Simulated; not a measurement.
in.yaml

```yaml
crystal:
  periodic: [false, false, false]
  atoms:
    - {symbol: B, position_ang: [0.000000, -0.242331, 1.300518]}
    - {symbol: C, position_ang: [0.000000, 0.132707, -1.074048]}
    - {symbol: H, position_ang: [0.000000, 0.568177, 2.176788]}
    - {symbol: H, position_ang: [0.000000, 1.126006, -1.526734]}
    - {symbol: H, position_ang: [0.000000, -0.676321, -1.800758]}
basis:
  gaussian: {orbitals: cc-pVDZ}
magnetization: {spin_polarized: false, initial_magnetization: 2}
correlation: {method: fic_mrcisd_q, electrons: all, active_space: {window: {electrons: 2, orbitals: 200}}}
```

```sh
$ dft run in.yaml --threads 1 --pin off --events-out ev --progress --plain --max-ram 2393MiB
```

Problem. One thing in this input was set wrong on purpose, beside settings that are merely unusual. What is the gravest fault, and what does the program do?

Solution. Impossible active window. How the run ends: stopped by an error.
```
395 factors; integrals over basis functions are off by at most 1.4e-3 eV
mean field evaluation 1: about -1740.6936 eV, gradient 1.7e1 eV
mean field evaluation 2: about -1740.6936 eV, gradient 1.7e1 eV
mean field evaluation 4: about -1742.6442 eV, gradient 4.7e0 eV
mean field evaluation 8: about -1742.9952 eV, gradient 2.7e-1 eV
mean field evaluation 16: about -1741.9502 eV, gradient 1.5e-1 eV
mean field evaluation 32: about -1739.1089 eV, gradient 1.6e-6 eV
mean field evaluation 64: about -1739.8545 eV, gradient 3.4e0 eV
mean field -1742.99675962 eV, -64.0539494703 hartree, gradient 3.8e-6 eV, S^2 2.000000; 7 other end points of the search recorded, 0 dependent functions left out
reference -1742.99675962 eV, -64.0539494703 hartree; 8, 6 occupied and 35, 37 virtual orbitals, 395 factors
Error: 2 electrons in 200 orbitals form no window around the highest filled level of the reference
```

The run behind this (5 atoms in its input) lasted 0.45 s of wall time on one thread of Arm Neoverse V2. The host was shared, so the time is rough. The program was a development build.
